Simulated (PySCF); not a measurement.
1-pentyne, C5H8.
Atom-mapped SMILES: `[CH:1]#[C:2][CH2:3][CH2:4][CH3:5]` (hydrogens: H6 on C1; H7, H8 on C3; H9, H10 on C4; H11, H12, H13 on C5)

Theory: core-valence-separated Tamm–Dancoff BHandHLYP/aug-pcX-1 (pcseg-1 on H) in PySCF, non-relativistic, gas phase, PBE0-D3(BJ)/def2-SVP geometry.

Computed carbon K-edge spectrum, Gaussian lines of 0.6 eV full width, highest printed point 100; it ends one width below the last computed root. The energies are unshifted.

photon energy (eV), absorption and a bar:
```
    282.9          1 
    283.0          2 #
    283.1          6 ##
    283.2         14 ####
    283.3         28 ########
    283.4         48 ##############
    283.5         71 #####################
    283.6         91 ###########################
    283.7        100 ##############################
    283.8         94 ############################
    283.9         77 #######################
    284.0         54 ################
    284.1         32 ##########
    284.2         17 #####
    284.3          7 ##
    284.4          3 #
    284.5          1 
    284.6          0 
    284.7          0 
    284.8          0 
    284.9          1 
    285.0          2 
    285.1          3 #
    285.2          5 #
    285.3          7 ##
    285.4          9 ###
    285.5         12 ####
    285.6         17 #####
    285.7         23 #######
    285.8         30 #########
    285.9         37 ###########
    286.0         44 #############
    286.1         48 ##############
    286.2         49 ###############
    286.3         48 ##############
    286.4         44 #############
    286.5         38 ###########
    286.6         33 ##########
```

Problem. Assign the maxima to core holes.

Solution. 2 maxima:
- 283.7 eV: C1 + C2 (terminal alkyne carbon and alkyne carbon), 283.74 eV, f = 0.116, sum of 2, 50 % of the height at the exact maximum; C1 (terminal alkyne carbon), 283.65 eV, f = 0.072, 1s→π*, 30 % of the height at the exact maximum; C2 (alkyne carbon), 283.74 eV, f = 0.044, 1s→π*, 19 % of the height at the exact maximum
- 286.2 eV: C4 (chain CH2 carbon), 286.34 eV, f = 0.029, 22 % of the height at the exact maximum; C5 (methyl carbon), 286.09 eV, f = 0.026, 22 % of the height at the exact maximum; C5 (methyl carbon), 286.04 eV, f = 0.029, 21 % of the height at the exact maximum; C3 (propargylic carbon), 286.15 eV, f = 0.015, 14 % of the height at the exact maximum

Further lines of some strength in the range: C1, 285.67 eV, f = 0.010; C4, 285.81 eV, f = 0.015; C3, 286.50 eV, f = 0.025.

Roots within 0.03 eV on the same or equivalent atoms count as one line; shares under 12 % aren't listed.

Vibrational structure and lifetime widths aren't in the curve. The ionisation threshold wasn't computed; near and above it a finite basis only mimics Rydberg series and continuum.

Shape of the structure used: `[CH:1]#[C:2][CH2:3][CH2:4][CH3:5]`: C2–C3–C4–C5 180°.

One conformer stands for the species.

Cost: the PySCF run behind this (13 atoms in its input) needed 32 s of wall time on one thread (processor not recorded).
